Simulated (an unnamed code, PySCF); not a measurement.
# Smallest direct gap on the k points sampled of cubic BN at several levels of theory

No measured value is used here.

| level (code) | value (eV) | cell (Å³/atom) |
|---|---|---|
| LDA (unnamed code) | (withheld) | 5.91 |
| PBE (unnamed code) | 8.83 | 5.91 |
| PBEsol-D3(BJ) (unnamed code) | 8.85 | 5.80 |
| rVV10 (unnamed code) | (withheld) | 6.02 |
| r²SCAN (unnamed code) | 9.56 | 5.91 |
| r²SCAN-D4 (unnamed code) | 9.62 | 5.85 |
| B3LYP (VWN-RPA form) (unnamed code) | (withheld) | 5.91 |
| r²SCAN0 (unnamed code) | 11.78 | 5.91 |
| Hartree–Fock (unnamed code) | (withheld) | 5.91 |
| evGW@PBE (PySCF) | 11.80 ± 0.1 | 5.91 |
| G0W0@Hartree–Fock (PySCF) | 13.54 ± 0.1 | 5.91 |
| G0W0@PBE0 (PySCF) | 11.81 ± 0.1 | 5.91 |

Question: Fill in the missing entries.

Answer: 
- LDA (unnamed code), value (eV): 8.69
- rVV10 (unnamed code), value (eV): 8.76
- B3LYP (VWN-RPA form) (unnamed code), value (eV): 10.93
- Hartree–Fock (unnamed code), value (eV): 19.40

At these levels the smallest gap is indirect and lower: LDA 4.36, PBE 4.47, PBEsol-D3(BJ) 4.31, rVV10 4.68, r²SCAN 5.00, r²SCAN-D4 5.01, B3LYP (VWN-RPA form) 6.54, r²SCAN0 6.88, Hartree–Fock 13.72, evGW@PBE 6.83, G0W0@Hartree–Fock 8.20, G0W0@PBE0 6.85 eV. Computed values are for a static lattice.  A ± on a computed value is a rough bar: the spread of its extrapolation, a floor set from checks against published values, or a statistical error. Values are at the measured cell; PBEsol-D3(BJ) at the level's own relaxed cell; rVV10 at the level's own relaxed cell; r²SCAN-D4 at the level's own relaxed cell. Cutoffs and k meshes differ between the levels. The unnamed code's density-functional and Hartree–Fock values are scalar-relativistic unless marked +SOC, with PAW data made under PBE.
